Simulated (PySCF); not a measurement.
## Calculated properties of `Cn1cccc1`

Compound: C₅H₇N.
Z-matrix (Å and degrees, PBE0-D3(BJ)/def2-SVP geometry), rows numbered from 1:
```
C 
N   1  1.4387
C   2  1.3685  1  125.29
C   3  1.3793  2  108.38  1  -175.68
C   4  1.4205  3  107.08  2     0.27
C   2  1.3685  1  125.43  3  -174.45
H   1  1.0984  2  109.71  3  -156.68
H   1  1.1027  2  111.91  3    82.87
H   1  1.0992  2  110.04  3   -37.91
H   3  1.0884  2  120.76  1     4.57
H   4  1.0883  3  125.88  2  -179.01
H   5  1.0883  4  127.09  3  -179.32
H   6  1.0884  2  120.75  1    -4.55
```

Structural features include: pyrrole-type ring nitrogen.

PBE0-D3(BJ)/def2-SVP geometry optimisation, gas phase (PySCF):

```yaml
Rotational_constants_A_B_C: 8.726, 3.578, 2.580 GHz
```

**PBE0/def2-SVPD ground state and vertical TDDFT (core frozen in the response) (PySCF)**

```yaml
Dipole_moment: 2.15 D
HOMO_energy: -6.07 eV
LUMO_energy: 0.73 eV
HOMO–LUMO_gap: 6.80 eV
Lowest_singlet_excitation: 5.74 eV (216 nm, f = 0.000)
Strongest_line_among_the_6_lowest_singlet_transitions: S2 at 6.25 eV (198 nm, f = 0.126)
Static_isotropic_polarisability: 65.4 au
Electronic_spatial_extent_⟨r²⟩_about_the_centre_of_nuclear_charge: 511 bohr²
```

Monoisotopic mass (most abundant isotopes): 81.0578 u.

The polarisability is 9.69 Å³ as a volume (1 au = 0.148185 Å³), or 1.49 au for each of the 44 electrons. The 6 singlets span 5.74 to 6.70 eV, and their oscillator strengths add up to 0.20. The largest Löwdin shares of the HOMO are 0.27 on C3, 0.27 on C6, 0.15 on C5 and 0.14 on C4. With B = h/(8π²I), that is 505.379 GHz u Å² over I, the principal moments of inertia are 57.9, 141.3 and 195.9 u Å² (most abundant isotopes); the inertial defect Ic − Ia − Ib is -3.3 u Å² (zero for a rigid planar frame, negative otherwise). S1 lies 1.06 eV below the HOMO–LUMO gap; its leading configuration is HOMO→LUMO, weight 0.95. The rotational constants make it an asymmetric top with κ = (2B − A − C)/(A − C) = -0.68, nearer the prolate limit (−1).

Wall-clock times with 13 atoms in the input: TDDFT PBE0/def2-SVPD, 21 s; PBE0-D3(BJ)/def2-SVP geometry optimisation, 39 s. They ran on one thread of Arm Neoverse V1. The times give a sense of scale, and aren't a controlled comparison. The hosts were shared with other jobs.
